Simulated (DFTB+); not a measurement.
# C5H8O (3,4-dihydro-2H-pyran): DFTB1

Aim: the energy change on altering one bond length of C5H8O (3,4-dihydro-2H-pyran) at DFTB1, from 2 runs. 

The results are computed with DFTB+ 25.1.

6 further runs of the same task are left out: 1 that didn't finish, 5 set aside as unsound or not needed.

**1. Starting point**

C5H8O: 14 atoms, total charge 0, spin state singlet. As SMILES, `C1=COCCC1`. The shape is that of a GFN2-xTB optimisation. This is one conformer, not always the lowest.

Bond lengths: C1–C2 1.326 Å, C2–O3 1.359 Å, O3–C4 1.415 Å, C4–C5 1.526 Å, C1–C6 1.501 Å, C5–C6 1.527 Å, C1–H7 1.077 Å, C2–H8 1.080 Å, C4–H9 1.099 Å, C4–H10 1.093 Å, C5–H11 1.090 Å, C5–H12 1.092 Å, C6–H13 1.092 Å, C6–H14 1.095 Å. Some angles: C1–C2–O3 125.9°, C2–C1–C6 121.7°, C2–O3–C4 114.7°, O3–C4–C5 112.2°, C4–C5–C6 108.8°, C1–C6–C5 108.8°, C1–C2–H8 123.3°, O3–C2–H8 110.8°, C2–C1–H7 120.0°, C6–C1–H7 118.3°.

**2. Energy and gradient at DFTB1**

Input file input.xyz:

```xyz
14

C     -0.236520     0.541850     1.308920
C     -1.414010     0.273800     0.760550
O     -1.618070    -0.197400    -0.497600
C     -0.468510    -0.197780    -1.322570
C      0.774940    -0.674600    -0.577180
C      1.050440     0.281370     0.581900
H     -0.186170     0.931380     2.311770
H     -2.353120     0.405100     1.278310
H     -0.301350     0.819480    -1.703260
H     -0.708440    -0.853740    -2.162970
H      1.619790    -0.720760    -1.264410
H      0.586470    -1.676830    -0.187270
H      1.782910    -0.152270     1.266510
H      1.471660     1.220410     0.207290
```

Input file dftb_in.hsd:

```
Geometry = xyzFormat {
  <<< "input.xyz"
}

Hamiltonian = DFTB {
  SCC = No
  SlaterKosterFiles = Type2FileNames {
    Prefix = "slakos/"
    Separator = ""
    Suffix = ".spl"
    LowerCaseTypeName = Yes
  }
  MaxAngularMomentum {
    C = "p"
    O = "p"
    H = "s"
  }
  Filling = Fermi {
    Temperature [Kelvin] = 300
  }
}

Analysis {
  PrintForces = Yes
}

Options {
  WriteResultsTag = Yes
}

InputVersion = 25.1
```

Command:

```sh
$ dftb+ > dftb.out
```

What it wrote:

```text
|  DFTB+ development version (commit: a23bfb2)

Reading input file 'dftb_in.hsd'
Parser version: 14

--------------------------------------------------------------------------------
Reading SK-files:
./slakos/cc.spl
./slakos/co.spl
./slakos/ch.spl
./slakos/oo.spl
./slakos/oh.spl
./slakos/hh.spl
Done.

Processed input in HSD format written to 'dftb_pin.hsd'

Starting initialization...
--------------------------------------------------------------------------------
OpenMP threads:              1
Chosen random seed:          1465152976
Current stacksize:           unlimited
Mode:                        Static calculation
Self consistent charges:     No
Spin polarisation:           No
Nr. of up electrons:            17.000000
Nr. of down electrons:          17.000000
Periodic boundaries:         No
Electronic solver:           Relatively robust
Electronic temperature:              0.950045E-03 H      0.258520E-01 eV
Included shells:             C:  s, p
                             O:  s, p
                             H:  s
Extra options:
                             Mulliken analysis
                             Force calculation
Force type                   original

--------------------------------------------------------------------------------

***  Geometry step: 0

Total Energy:                      -14.9155152475 H         -405.8718 eV
Extrapolated to 0K:                -14.9155152475 H         -405.8718 eV
Total Mermin free energy:          -14.9155152475 H         -405.8718 eV
Force related energy:              -14.9155152475 H         -405.8718 eV

--------------------------------------------------------------------------------
--------------------------------------------------------------------------------
--------------------------------------------------------------------------------
Missing                                +       0.00 (100.0%)       0.00 (100.0%)
Total                                  =       0.00 (100.0%)       0.00 (100.0%)
--------------------------------------------------------------------------------
```

detailed.out:

```text
Fermi distribution function

 Total charge:    -0.00000000

 Atomic gross charges (e)
 Atom           Charge
    1      -0.32908561
    2       0.19708666
    3      -0.39476841
    4       0.15227514
    5      -0.17103444
    6      -0.12110014
    7       0.11698084
    8       0.09275290
    9       0.05878970
   10       0.06369374
   11       0.08644741
   12       0.08076807
   13       0.08359623
   14       0.08359792

Nr. of electrons (up):     34.00000000
Atom populations (up)
 Atom       Population
    1       4.32908561
    2       3.80291334
    3       6.39476841
    4       3.84772486
    5       4.17103444
    6       4.12110014
    7       0.88301916
    8       0.90724710
    9       0.94121030
   10       0.93630626
   11       0.91355259
   12       0.91923193
   13       0.91640377
   14       0.91640208

l-shell populations (up)
[... 58 lines left out ...]
Band energy:                       -15.2551849368 H         -415.1147 eV
[... 5 lines left out ...]
Energy H0:                         -15.2551849368 H         -415.1147 eV
Total Electronic energy:           -15.2551849368 H         -415.1147 eV
Repulsive energy:                    0.3396696894 H            9.2429 eV
Total energy:                      -14.9155152475 H         -405.8718 eV
Extrapolated to 0:                 -14.9155152475 H         -405.8718 eV
Total Mermin free energy:          -14.9155152475 H         -405.8718 eV
Force related energy:              -14.9155152475 H         -405.8718 eV

Non-constrained calculation

Non-SCC calculation

Total Forces
    1      0.027595148724     -0.000229819413     -0.004001624552
    2     -0.022207487749      0.005878704105      0.018618567552
    3     -0.025758865798     -0.010455347905     -0.004256681536
[... 10 lines of this table left out ...]
   14      0.004193807410      0.006063755099     -0.002287392330

Maximal derivative component:        0.385848E-01 au

Dipole moment:    0.49778013    0.06924478   -0.20350223 au
Dipole moment:    1.26523099    0.17600269   -0.51725113 Debye
```

Run time: 0.06 s. Hardware: 1 thread of Intel Xeon Platinum 8488C (Sapphire Rapids), shared host.

**3. The distorted shape, same level**

Input file geo.gen:

```
14 C
C O H
   1  1      0.045207      0.502461      1.153595
   2  1     -1.132283      0.234411      0.605225
   3  2     -1.336343     -0.236789     -0.652925
   4  1     -0.186783     -0.237169     -1.477895
   5  1      1.056667     -0.713989     -0.732505
   6  1      1.332167      0.241981      0.426575
   7  3      0.095557      0.891991      2.156445
   8  3     -2.353120      0.405100      1.278310
   9  3     -0.019623      0.780091     -1.858585
  10  3     -0.426713     -0.893129     -2.318295
  11  3      1.901517     -0.760149     -1.419735
  12  3      0.868197     -1.716219     -0.342595
  13  3      2.064637     -0.191659      1.111185
  14  3      1.753387      1.181021      0.051965
```

Input file dftb_in.hsd:

```
Geometry = GenFormat {
  <<< "geo.gen"
}

Hamiltonian = DFTB {
  SCC = No
  SlaterKosterFiles = Type2FileNames {
    Prefix = "slakos/"
    Separator = ""
    Suffix = ".spl"
    LowerCaseTypeName = Yes
  }
  MaxAngularMomentum = {
    C = "p"
    O = "p"
    H = "s"
  }
  Filling = Fermi {
    Temperature [K] = 300
  }
}

Analysis = {
  PrintForces = Yes
}

Options = {
  WriteResultsTag = Yes
}

InputVersion = 25.1
```

Command:

```sh
$ dftb+ > run.log
```

What it wrote:

```text
|  DFTB+ development version (commit: a23bfb2)

Reading input file 'dftb_in.hsd'
Parser version: 14

--------------------------------------------------------------------------------
Reading SK-files:
./slakos/cc.spl
./slakos/co.spl
./slakos/ch.spl
./slakos/oo.spl
./slakos/oh.spl
./slakos/hh.spl
Done.

Processed input in HSD format written to 'dftb_pin.hsd'

Starting initialization...
--------------------------------------------------------------------------------
OpenMP threads:              1
Chosen random seed:          1465153045
Current stacksize:           unlimited
Mode:                        Static calculation
Self consistent charges:     No
Spin polarisation:           No
Nr. of up electrons:            17.000000
Nr. of down electrons:          17.000000
Periodic boundaries:         No
Electronic solver:           Relatively robust
Electronic temperature:              0.950045E-03 H      0.258520E-01 eV
Included shells:             C:  s, p
                             O:  s, p
                             H:  s
Extra options:
                             Mulliken analysis
                             Force calculation
Force type                   original

--------------------------------------------------------------------------------

***  Geometry step: 0

Total Energy:                      -14.8833265803 H         -404.9959 eV
Extrapolated to 0K:                -14.8833265803 H         -404.9959 eV
Total Mermin free energy:          -14.8833265803 H         -404.9959 eV
Force related energy:              -14.8833265803 H         -404.9959 eV

--------------------------------------------------------------------------------
--------------------------------------------------------------------------------
--------------------------------------------------------------------------------
Missing                                +       0.00 (100.0%)       0.00 (100.0%)
Total                                  =       0.00 (100.0%)       0.00 (100.0%)
--------------------------------------------------------------------------------
```

detailed.out:

```text
Fermi distribution function

 Total charge:    -0.00000000

 Atomic gross charges (e)
 Atom           Charge
    1      -0.31495771
    2       0.21977876
    3      -0.38081909
    4       0.15859176
    5      -0.17105150
    6      -0.11188883
    7       0.11861169
    8       0.02247570
    9       0.05879474
   10       0.06440888
   11       0.08690226
   12       0.08085058
   13       0.08426511
   14       0.08403764

Nr. of electrons (up):     34.00000000
Atom populations (up)
 Atom       Population
    1       4.31495771
    2       3.78022124
    3       6.38081909
    4       3.84140824
    5       4.17105150
    6       4.11188883
    7       0.88138831
    8       0.97752430
    9       0.94120526
   10       0.93559112
   11       0.91309774
   12       0.91914942
   13       0.91573489
   14       0.91596236

l-shell populations (up)
[... 58 lines left out ...]
Band energy:                       -15.2041881373 H         -413.7270 eV
[... 5 lines left out ...]
Energy H0:                         -15.2041881373 H         -413.7270 eV
Total Electronic energy:           -15.2041881373 H         -413.7270 eV
Repulsive energy:                    0.3208615571 H            8.7311 eV
Total energy:                      -14.8833265803 H         -404.9959 eV
Extrapolated to 0:                 -14.8833265803 H         -404.9959 eV
Total Mermin free energy:          -14.8833265803 H         -404.9959 eV
Force related energy:              -14.8833265803 H         -404.9959 eV

Non-constrained calculation

Non-SCC calculation

Total Forces
    1      0.019655146761      0.001832743982      0.002275287957
    2     -0.100746910649      0.014714931677      0.055818084300
    3     -0.032883347929     -0.008139878035      0.006298438322
[... 10 lines of this table left out ...]
   14      0.003855906050      0.006170196374     -0.002137725110

Maximal derivative component:        0.100747E+00 au

Dipole moment:    0.70481037    0.04234612   -0.31302545 au
Dipole moment:    1.79144941    0.10763311   -0.79563139 Debye
```

It took 0.06 s on 1 thread of Intel Xeon Platinum 8488C (Sapphire Rapids), shared host.

**4. Results**

At DFTB1:

```
                                                         quantity         value
                                        first shape: total energy  -14.91552 Eh
                                       first shape: dipole moment        1.38 D
                                         first shape: HOMO energy      -6.30 eV
                                         first shape: LUMO energy      -0.70 eV
                                       first shape: HOMO–LUMO gap       5.59 eV
                            first shape: largest force on an atom    2.212 eV/Å
                                    distorted shape: total energy  -14.88333 Eh
                                   distorted shape: dipole moment        1.96 D
                                     distorted shape: HOMO energy      -6.30 eV
                                     distorted shape: LUMO energy      -0.70 eV
                                   distorted shape: HOMO–LUMO gap       5.59 eV
                        distorted shape: largest force on an atom    5.971 eV/Å
energy change with the C2–H8 bond stretched from 1.080 to 1.405 Å      0.876 eV
```

In words: With the C2–H8 bond stretched from 1.080 to 1.405 Å the energy rises by 0.88 eV (20.2 kcal/mol). The first shape isn't relaxed at this level, so the change isn't measured from a minimum. The largest force (first shape) is 2.21 eV/Å: the shape isn't a stationary point for this species at this level. The dipole (first shape) comes from point charges on the atoms alone, without atomic dipoles, so it is partial. Mulliken charges (first shape) run from -0.39 on O3 to +0.20 on C2. The dipole (distorted shape) comes from point charges on the atoms alone, without atomic dipoles, so it is partial.
